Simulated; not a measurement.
Input file:

```yaml
crystal:
  periodic: [false, false, false]
  atoms:
    - {symbol: Cl, position_ang: [0.000000, -1.659843, 0.000000]}
    - {symbol: Ge, position_ang: [0.000000, 0.405055, 1.216973]}
    - {symbol: Ge, position_ang: [0.000000, 0.405055, -1.216973]}
basis:
  gaussian: {orbitals: cc-pVDZ}
magnetization: {spin_polarized: false, initial_magnetization: 3}
hamiltonian: {xc: {name: B3LYP}, pseudopotentials: {relativity: none}}
correlation: {method: ccsd, electrons: outside_noble_gas}
output: {forces: true}
```

```sh
$ dft run in.yaml --threads 1 --pin off --events-out ev --progress --plain --max-ram 2393MiB
```

Log:

```
852 factors; integrals over basis functions are off by at most 6.8e-4 eV
mean field evaluation 1: about -125558.7669 eV, gradient 8.1e0 eV
mean field evaluation 2: about -125558.7796 eV, gradient 8.1e0 eV
mean field evaluation 4: about -125558.9556 eV, gradient 1.8e0 eV
mean field evaluation 8: about -125558.9698 eV, gradient 1.9e-2 eV
mean field evaluation 16: about -125558.9698 eV, gradient 3.2e-6 eV
mean field -125558.96979226 eV, -4614.2070329392 hartree, gradient 2.8e-6 eV, S^2 3.750000; 4 other end points of the search recorded, 0 dependent functions left out
mean field evaluation 32: about -125446.7566 eV, gradient 3.7e0 eV
mean field evaluation 64: about -125445.5515 eV, gradient 8.2e0 eV
33 core orbitals not correlated: weight in the atoms' cores, before any rotation towards them, 0.999 or more for the frozen orbitals, at most 0.001 for the correlated occupied ones
reference -125447.78231231 eV, -4610.1209684165 hartree; 9, 6 occupied and 30, 33 virtual orbitals, 852 factors
second order -7.19034644 eV of doubles, -0.37709619 eV of singles
cycle   1  -7.91434598 eV  change   -3.6e-1 eV  update   8.7e-2
cycle   2  -8.12466744 eV  change   -2.1e-1 eV  update   3.1e-2
cycle   3  -8.19436266 eV  change   -7.0e-2 eV  update   1.2e-2
cycle   4  -8.19580900 eV  change   -1.4e-3 eV  update   3.0e-3
cycle   5  -8.19610798 eV  change   -3.0e-4 eV  update   1.2e-3
cycle   6  -8.19601230 eV  change    9.6e-5 eV  update   5.2e-4
cycle   7  -8.19598960 eV  change    2.3e-5 eV  update   1.9e-4
cycle   8  -8.19603024 eV  change   -4.1e-5 eV  update   9.0e-5
cycle   9  -8.19601938 eV  change    1.1e-5 eV  update   3.4e-5
cycle  10  -8.19601077 eV  change    8.6e-6 eV  update   1.4e-5
cycle  11  -8.19601259 eV  change   -1.8e-6 eV  update   5.1e-6
cycle  12  -8.19601096 eV  change    1.6e-6 eV  update   2.2e-6
cycle  13  -8.19601167 eV  change   -7.1e-7 eV  update   8.1e-7
cycle  14  -8.19601114 eV  change    5.2e-7 eV  update   4.0e-7
cycle  15  -8.19601106 eV  change    8.3e-8 eV  update   1.8e-7
the calculation of the forces begins
Total energy: -125455.97832337 eV, -4610.4221662675 hartree
Atom 0 at     0.000000    -1.659843     0.000000 Å, force    -0.000000    -0.627400     0.000000 eV/Å
Atom 1 at     0.000000     0.405055     1.216973 Å, force     0.000000     0.313700     2.424632 eV/Å
Atom 2 at     0.000000     0.405055    -1.216973 Å, force    -0.000000     0.313700    -2.424632 eV/Å
Dipole moment:     0.000000     0.264609     0.000000 e Å
```

Forces (eV/Å):
```
Cl   0.000 -0.627  0.000
Ge   0.000  0.314  2.425
Ge   0.000  0.314 -2.425
```

Ran on 1 thread of Arm Neoverse V2, shared host: 22 s wall, 0.29 GiB peak host memory.
